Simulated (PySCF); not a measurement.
## Calculated NMR data

Calculated, not measured (PySCF 2.14.0 with density-fitted response routines): GIAO PBE0/pcSseg-1 shieldings, geometry: GFN2-xTB, spin–spin couplings from B3LYP/pcJ-1 (spin–dipole term left out of most H,H and C,H couplings). Single conformer, averaged over atoms made equivalent by symmetry, fast rotation or ring inversion, no solvent, non-relativistic Hamiltonian.

Shifts are taken against calculated references (same method and geometry level): 1H (31.72 ppm), 13C (186.93 ppm) vs TMS. Multiplet labels drop J under 1 Hz and among equivalent protons, and merge close values. Unscaled 3J(H,H) run several per cent high. Where no couplings were computed, multiplicities follow the n + 1 count of equivalent neighbours, and m marks all less simple cases (inequivalent or close neighbours, rings, F or P nearby). Shifts are as computed. Against solution values, carbons near 30 ppm lie about +3 ppm off and those near 130 ppm about +5 ppm. Of 1211 compounds with measured shifts, 218 miss one by over three times the rms of a fit or turn the order of signals round; such compounds aren't used in these exercises.

**1.** `CC(C)=C=O`, C4H6O. 1H NMR (400 MHz, computed): δ 1.72 (s, 6H). 13C{1H} NMR (computed): δ 207.9 (C), 21.0 (C), 15.2 (CH3).

**2.** butadiene monoxide (SMILES C=C[C@@H]1CO1). 1H NMR (400 MHz, computed): δ 5.82 (m, 1H), 5.78 (m, 1H), 5.56 (m, 1H), 2.98 (m, 1H), 2.72 (m, 1H), 2.33 (m, 1H). 13C{1H} NMR (computed): δ 148.9 (CH), 124.1 (CH2), 52.6 (CH), 46.2 (CH2).

Wall time of the runs with 11 atoms in the input: B3LYP/pcJ-1 indirect spin-spin coupling, 14 s; PBE0/pcSseg-1 NMR shielding (2 runs), 6.9 to 25 s each. They ran on one thread of Arm Neoverse V2 (where recorded). The times give a sense of scale, and aren't a controlled comparison. Some hosts were shared with other jobs.
